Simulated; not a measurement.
C₄⁺. Charge 1, multiplicity 2. Geometry r2SCAN-D4/def2-TZVP.

```xyz
4

C     0.802   -0.083   -1.717
C    -0.277    0.028    0.591
C     0.285   -0.028   -0.596
C    -0.810    0.083    1.723
```

At PBE-D4/def2-TZVP, r2SCAN-D4/def2-TZVP, PBE0-D4/def2-TZVP, ωB97X-V/def2-TZVP the charge 1 doublet is spin-contaminated (final ⟨S²⟩ up to 1.81, 0.75 for a pure state). Another isomer (doublet) lies 0.74 eV lower at PBE0-D4/def2-TZVP; other spin states weren't run for this one.

Estimate the α-spin orbital energies around the gap (eV) with PBE-D4/def2-TZVP, r2SCAN-D4/def2-TZVP, PBE0-D4/def2-TZVP, ωB97X-V/def2-TZVP.


| orbital | PBE-D4/def2-TZVP | r2SCAN-D4/def2-TZVP | PBE0-D4/def2-TZVP | ωB97X-V/def2-TZVP |
| --- | --- | --- | --- | --- |
| HOMO−9 | -279.18 | -283.27 | -288.51 | -289.79 |
| HOMO−8 | -279.08 | -283.14 | -288.42 | -289.74 |
| HOMO−7 | -29.36 | -30.39 | -32.17 | -35.32 |
| HOMO−6 | -27.89 | -28.75 | -30.53 | -33.59 |
| HOMO−5 | -24.61 | -25.20 | -26.73 | -29.54 |
| HOMO−4 | -17.91 | -18.23 | -19.45 | -22.20 |
| HOMO−3 | -17.68 | -17.98 | -19.12 | -21.63 |
| HOMO−2 | -15.79 | -16.82 | -17.66 | -19.86 |
| HOMO−1 | -15.58 | -15.70 | -16.72 | -19.26 |
| HOMO | -15.39 | -15.53 | -16.65 | -18.95 |
| LUMO | -14.49 | -14.02 | -13.50 | -11.64 |
| LUMO+1 | -10.33 | -10.25 | -9.35 | -7.01 |
| LUMO+2 | -9.80 | -9.23 | -8.48 | -6.11 |
| LUMO+3 | -5.45 | -4.94 | -4.02 | -1.42 |
| LUMO+4 | -5.07 | -4.17 | -3.50 | -1.41 |
| LUMO+5 | -4.02 | -2.96 | -3.21 | -0.97 |
| β HOMO | -15.13 | -15.17 | -16.25 | -18.80 |
| β LUMO | -14.25 | -13.84 | -13.27 | -11.46 |

Wall times with 4 atoms in the input: r2SCAN-D4/def2-TZVP single point, 7 s; PBE-D4/def2-TZVP single point, 9.5 s; wB97X-V/def2-TZVP single point, 9.5 s; PBE0-D4/def2-TZVP single point, 22 s. They ran on 4 threads of Arm Neoverse V1. Launch command: `dft run in.yaml --threads 4 --pin off --events-out ev --progress --plain --max-ram 3916MiB`. The times give a sense of scale, and aren't a controlled comparison. The hosts were shared, so the times are rough. The program was a development build.
